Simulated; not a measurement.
**Molecular dynamics of BFH$_{2}$O**

input.yaml

```yaml
crystal:
  periodic: [false, false, false]
  atoms:
    - { symbol: B, position_ang: [-0.332056, -0.1895, 0.440168] }
    - { symbol: H, position_ang: [0.923743, 0.078912, 0.966508] }
    - { symbol: F, position_ang: [1.590308, 0.171296, 0.042788] }
    - { symbol: O, position_ang: [-0.955051, -0.361668, -0.717066] }
    - { symbol: H, position_ang: [-1.912041, -0.545742, -0.625097] }
basis:
  gaussian: { orbitals: "6-31G*" }
hamiltonian:
  xc: revpbe
md:
  timestep: 0.5
  n_steps: 200
  ensemble: nve
  temperature: 300.0
  initial_velocities: maxwell_boltzmann
  seed: 10302
```

Run as:

```bash
$ dft run input.yaml --threads 1 --pin off --max-ram 2048MiB --backend cpu --events-out ev --progress --plain --runs-dir out
```

It starts at the highest image of a converged band. Of that band: Neighbouring images differ by up to 1.5 eV, so the band resolves the path poorly. A vibrational analysis at the climbing image gives one clearly imaginary mode, 724i cm⁻¹: a first-order saddle point.

Output, in part (one step line in 7, the closing report, with atoms numbered from 0):

```
md step     0: t =     0.00 fs  T =   300.0 K  F+E_penalty+E_count = -5469.00036590 eV  E_kin = 0.116334 eV  conserved = -5468.88403191 eV  (25 SCF iters)
md step     7: t =     3.50 fs  T =   226.0 K  F+E_penalty+E_count = -5468.97165087 eV  E_kin = 0.087638 eV  conserved = -5468.88401304 eV  (27 SCF iters)
md step    14: t =     7.00 fs  T =   163.8 K  F+E_penalty+E_count = -5468.94752252 eV  E_kin = 0.063528 eV  conserved = -5468.88399424 eV  (29 SCF iters)
md step    21: t =    10.50 fs  T =   108.2 K  F+E_penalty+E_count = -5468.92580770 eV  E_kin = 0.041969 eV  conserved = -5468.88383889 eV  (28 SCF iters)
md step    28: t =    14.00 fs  T =   189.2 K  F+E_penalty+E_count = -5468.95755182 eV  E_kin = 0.073366 eV  conserved = -5468.88418627 eV  (28 SCF iters)
md step    35: t =    17.50 fs  T =   226.8 K  F+E_penalty+E_count = -5468.97181158 eV  E_kin = 0.087958 eV  conserved = -5468.88385379 eV  (26 SCF iters)
md step    42: t =    21.00 fs  T =   341.9 K  F+E_penalty+E_count = -5469.01654944 eV  E_kin = 0.132565 eV  conserved = -5468.88398411 eV  (28 SCF iters)
md step    49: t =    24.50 fs  T =   430.6 K  F+E_penalty+E_count = -5469.05096662 eV  E_kin = 0.166971 eV  conserved = -5468.88399583 eV  (28 SCF iters)
md step    56: t =    28.00 fs  T =   497.2 K  F+E_penalty+E_count = -5469.07677494 eV  E_kin = 0.192813 eV  conserved = -5468.88396226 eV  (29 SCF iters)
md step    63: t =    31.50 fs  T =   537.1 K  F+E_penalty+E_count = -5469.09241450 eV  E_kin = 0.208265 eV  conserved = -5468.88414923 eV  (30 SCF iters)
md step    70: t =    35.00 fs  T =   491.7 K  F+E_penalty+E_count = -5469.07451011 eV  E_kin = 0.190670 eV  conserved = -5468.88383999 eV  (30 SCF iters)
md step    77: t =    38.50 fs  T =   555.3 K  F+E_penalty+E_count = -5469.09951000 eV  E_kin = 0.215327 eV  conserved = -5468.88418347 eV  (29 SCF iters)
md step    84: t =    42.00 fs  T =   524.8 K  F+E_penalty+E_count = -5469.08755517 eV  E_kin = 0.203505 eV  conserved = -5468.88404982 eV  (29 SCF iters)
md step    91: t =    45.50 fs  T =   475.9 K  F+E_penalty+E_count = -5469.06841918 eV  E_kin = 0.184544 eV  conserved = -5468.88387512 eV  (29 SCF iters)
md step    98: t =    49.00 fs  T =   488.5 K  F+E_penalty+E_count = -5469.07377087 eV  E_kin = 0.189438 eV  conserved = -5468.88433268 eV  (28 SCF iters)
md step   105: t =    52.50 fs  T =   450.7 K  F+E_penalty+E_count = -5469.05900717 eV  E_kin = 0.174772 eV  conserved = -5468.88423560 eV  (29 SCF iters)
md step   112: t =    56.00 fs  T =   389.9 K  F+E_penalty+E_count = -5469.03492189 eV  E_kin = 0.151179 eV  conserved = -5468.88374329 eV  (29 SCF iters)
md step   119: t =    59.50 fs  T =   409.2 K  F+E_penalty+E_count = -5469.04265138 eV  E_kin = 0.158678 eV  conserved = -5468.88397384 eV  (29 SCF iters)
md step   126: t =    63.00 fs  T =   448.8 K  F+E_penalty+E_count = -5469.05838370 eV  E_kin = 0.174038 eV  conserved = -5468.88434607 eV  (26 SCF iters)
md step   133: t =    66.50 fs  T =   433.3 K  F+E_penalty+E_count = -5469.05210624 eV  E_kin = 0.168015 eV  conserved = -5468.88409107 eV  (29 SCF iters)
md step   140: t =    70.00 fs  T =   404.0 K  F+E_penalty+E_count = -5469.04033563 eV  E_kin = 0.156666 eV  conserved = -5468.88366964 eV  (27 SCF iters)
md step   147: t =    73.50 fs  T =   407.9 K  F+E_penalty+E_count = -5469.04208184 eV  E_kin = 0.158183 eV  conserved = -5468.88389835 eV  (27 SCF iters)
md step   154: t =    77.00 fs  T =   443.6 K  F+E_penalty+E_count = -5469.05647455 eV  E_kin = 0.172027 eV  conserved = -5468.88444757 eV  (29 SCF iters)
md step   161: t =    80.50 fs  T =   400.9 K  F+E_penalty+E_count = -5469.03970256 eV  E_kin = 0.155442 eV  conserved = -5468.88426057 eV  (29 SCF iters)
md step   168: t =    84.00 fs  T =   327.5 K  F+E_penalty+E_count = -5469.01070488 eV  E_kin = 0.126993 eV  conserved = -5468.88371213 eV  (29 SCF iters)
md step   175: t =    87.50 fs  T =   335.1 K  F+E_penalty+E_count = -5469.01388825 eV  E_kin = 0.129953 eV  conserved = -5468.88393535 eV  (29 SCF iters)
md step   182: t =    91.00 fs  T =   377.6 K  F+E_penalty+E_count = -5469.03074930 eV  E_kin = 0.146409 eV  conserved = -5468.88434069 eV  (26 SCF iters)
md step   189: t =    94.50 fs  T =   383.3 K  F+E_penalty+E_count = -5469.03276909 eV  E_kin = 0.148619 eV  conserved = -5468.88415024 eV  (29 SCF iters)
md step   196: t =    98.00 fs  T =   382.1 K  F+E_penalty+E_count = -5469.03186285 eV  E_kin = 0.148169 eV  conserved = -5468.88369372 eV  (29 SCF iters)
md step   200: t =   100.00 fs  T =   469.9 K  F+E_penalty+E_count = -5469.06664442 eV  E_kin = 0.182225 eV  conserved = -5468.88441954 eV  (26 SCF iters)
Total energy: -5469.06666855 eV, -200.9844930027 hartree
Atom 0 at    -0.825878    -0.263745     0.417876 Å, force     0.273826    -0.050110    -0.394407 eV/Å
Atom 1 at     1.466833    -0.014217     0.575748 Å, force     0.131852     0.173281    -0.059093 eV/Å
Atom 2 at     2.245963     0.307907     0.117716 Å, force    -0.367777    -0.174925     0.141973 eV/Å
Atom 3 at    -1.406206    -0.458796    -0.754348 Å, force     0.009551     0.063434     0.373330 eV/Å
Atom 4 at    -2.356067    -0.689571    -0.815758 Å, force    -0.047451    -0.011680    -0.061803 eV/Å
Dipole moment:    -0.979286    -0.275272    -0.151453 e Å
```

The run went to its last step. The conserved energy stayed within 0.084 meV per atom of its start (net change -0.078 meV per atom), so the integration is sound. The kinetic energy rose, since the run started high on the potential surface and went downhill. It ends in pieces (BHO + FH), so much of that is their flight and rotation, not heat. A run of 0.1 ps of so small a system gives no equilibrium averages. The orbitals stay closed-shell, which can raise the energy where a bond breaks towards radicals; this wasn't checked here.

Between its relaxed ends the band would form H2–F3 and break B1–H2, B1–F3. These pairs go: H2–F3 1.14 → 0.96 Å, B1–H2 1.39 → 2.31 Å, B1–F3 2.00 → 3.14 Å. In the last frame they stand as after the step (other bonds may differ from the relaxed reactants and products). It ends as BHO + FH. Pairs count as bonded within 1.25 times the sum of covalent radii (0.12 Å more for H–H).

Last frame:

```xyz
5
Properties=species:S:1:pos:R:3
B -0.826 -0.264 0.418
H 1.467 -0.014 0.576
F 2.246 0.308 0.118
O -1.406 -0.459 -0.754
H -2.356 -0.690 -0.816
```

Run time: 2.1 min on 1 thread of Arm Neoverse V2, with other jobs on the host, peak memory 0.086 GiB.
